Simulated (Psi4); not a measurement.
# wB97X-D/def2-SVP run of HCl (hydrogen chloride)

Aim: the vertical ionisation energy of HCl (hydrogen chloride) at wB97X-D/def2-SVP, from 2 runs. 

The calculation is run with Psi4 1.11.

4 further runs of the same task are left out: 4 set aside as unsound or not needed. Runs told in other sessions of the task aren't counted.

## Step 1: The structure to begin with

The species is HCl (2 atoms), meant as a singlet with charge 0. SMILES: `Cl`. Geometry: relaxed at PBE0-D4/def2-TZVP.

Bond lengths: Cl1–H2 1.279 Å.

## Step 2: The energy at wB97X-D/def2-SVP

Contents of clh.in:

```
memory 1600 mb

molecule {
  0 1
  Cl     1.03179046    -0.33731611     0.53063510
  H     -1.03179046     0.33731611    -0.53063510
  units au
  symmetry c1
}

set {
  reference rks
  puream true
  scf_type pk
  dft_radial_points 75
  dft_spherical_points 302
}

energy("wb97x-d/def2-SVP")
print_variables()
```

Started as:

```bash
$ psi4 -i clh.in -o clh.out -n 1
```

clh.out:

```text
[...]
  Running in c1 symmetry.
[...]
  Nuclear repulsion =    7.034776967508858
[...]
  Multiplicity = 1
[...]
  Nalpha       = 9
  Nbeta        = 9
[...]
    Number of basis functions: 23
[...]
   @RKS iter   1:  -460.63536666298620   -1.10517e-01   8.10625e-03 DIIS/ADIIS
[...]
   @RKS iter   6:  -460.65540158660218   -5.61692e-08   9.96555e-07 DIIS
[...]
    Orbital Energies [Eh]
    ---------------------
    Doubly Occupied:
       1A   -101.674369     2A     -9.581642     3A     -7.335636
       4A     -7.325717     5A     -7.325717     6A     -0.930937
       7A     -0.547027     8A     -0.403416     9A     -0.403416
[...]
  @RKS Final Energy:  -460.65540158660218
   => Energetics <=
    Nuclear Repulsion Energy =              7.0347769675088578
    One-Electron Energy =                -649.9581870941422039
    Two-Electron Energy =                 203.1537279644335285
    DFT Exchange-Correlation Energy =     -20.8857173838690713
    Empirical Dispersion Energy =          -0.0000020405332617
    VV10 Nonlocal Energy =                  0.0000000000000000
    Total Energy =                       -460.6554015866021814
[...]
 Multipole Moments:
 ------------------------------------------------------------------------------------
     Multipole            Electronic (a.u.)      Nuclear  (a.u.)        Total (a.u.)
 ------------------------------------------------------------------------------------
 L = 1.  Multiply by 2.5417464519 to convert [e a0] to [Debye]
 Dipole X            :         -0.0000000           -0.0000000           -0.0000000
 Dipole Y            :          0.0000000            0.0000000            0.0000000
 Dipole Z            :          0.6557517           -1.1980385           -0.5422869
 Magnitude           :                                                    0.5422869
[...]
```

Run time: 2.1 s. Hardware: 1 thread of Intel Xeon at 2.60GHz (Ice Lake), shared host; peak memory 0.22 GiB.

## Step 3: The doublet cation, same level

Contents of calc.in:

```
memory 1.6 GB

molecule system {
  1 2
  Cl     1.03179046    -0.33731611     0.53063510
  H     -1.03179046     0.33731611    -0.53063510
  units bohr
  symmetry c1
}

set basis def2-SVP
set reference uks
set puream true
set scf_type pk
set dft_radial_points 75
set dft_spherical_points 302
set maxiter 100

e_tot, wfn = energy('wb97x-d', return_wfn=True)
print_variables()
```

Started as:

```bash
$ psi4 -n 1 calc.in calc.out
```

calc.out:

```text
[...]
  Running in c1 symmetry.
[...]
  Nuclear repulsion =    7.034776967508858
[...]
  Multiplicity = 2
[...]
  Nalpha       = 9
  Nbeta        = 8
[...]
    Number of basis functions: 23
[...]
   @UKS iter   1:  -460.16826097718297    3.56589e-01   7.40794e-03 ADIIS/DIIS
[...]
   @UKS iter   7:  -460.18789568777828   -6.89317e-09   9.07091e-07 DIIS
[...]
   @S^2 Observed:                7.523568481E-01
[...]
    Orbital Energies [Eh]
    ---------------------
    Alpha Occupied:
       1A   -102.148767     2A    -10.051320     3A     -7.814197
       4A     -7.798813     5A     -7.789126     6A     -1.369959
       7A     -0.942138     8A     -0.862049     9A     -0.806112
    Alpha Virtual:
      10A     -0.213339    11A      0.087690    12A      0.272033
      13A      0.335739    14A      0.376809    15A      0.415632
      16A      0.416922    17A      0.545889    18A      0.577576
      19A      0.581842    20A      0.855588    21A      1.288420
      22A      1.302479    23A      1.987562
[...]
  @UKS Final Energy:  -460.18789568777828
   => Energetics <=
    Nuclear Repulsion Energy =              7.0347769675088578
    One-Electron Energy =                -642.0390362504485893
    Two-Electron Energy =                 195.4892930083264559
    DFT Exchange-Correlation Energy =     -20.6729273726317224
    Empirical Dispersion Energy =          -0.0000020405332617
    VV10 Nonlocal Energy =                  0.0000000000000000
    Total Energy =                       -460.1878956877782798
  UHF NO Occupations:
  HONO-2 :    7  A 1.9998744
  HONO-1 :    8  A 1.9989780
[...]
 Multipole Moments:
 ------------------------------------------------------------------------------------
     Multipole            Electronic (a.u.)      Nuclear  (a.u.)        Total (a.u.)
 ------------------------------------------------------------------------------------
 L = 1.  Multiply by 2.5417464519 to convert [e a0] to [Debye]
 Dipole X            :         -0.0000000           -0.0000000           -0.0000000
 Dipole Y            :         -0.0000000            0.0000000           -0.0000000
 Dipole Z            :          0.4599398           -1.1980385           -0.7380988
 Magnitude           :                                                    0.7380988
[...]
```

Wall time 2.4 s (1 thread of Intel Xeon at 2.60GHz (Ice Lake), shared host); peak memory 0.22 GiB.

## Step 4: What came out

Level: wB97X-D/def2-SVP.

```
                                          quantity          value
                         singlet HCl: total energy  -460.65540 Eh
                        singlet HCl: dipole moment         1.38 D
                          singlet HCl: HOMO energy      -10.98 eV
                          singlet HCl: LUMO energy        2.87 eV
                        singlet HCl: HOMO–LUMO gap       13.84 eV
                    singlet HCl: dispersion energy   -0.01 kJ/mol
                      doublet cation: total energy  -460.18790 Eh
doublet cation: HOMO energy (highest over α and β)      -21.46 eV
 doublet cation: LUMO energy (lowest over α and β)      -14.34 eV
                 doublet cation: dispersion energy   -0.01 kJ/mol
                              doublet cation: ⟨S²⟩          0.752
vertical ionisation energy (to the doublet cation)      12.721 eV
```

**Reading.** The vertical ionisation energy comes to 12.72 eV (293 kcal/mol). The negative HOMO energy of the first species, 10.98 eV, lies 1.74 eV below that difference.
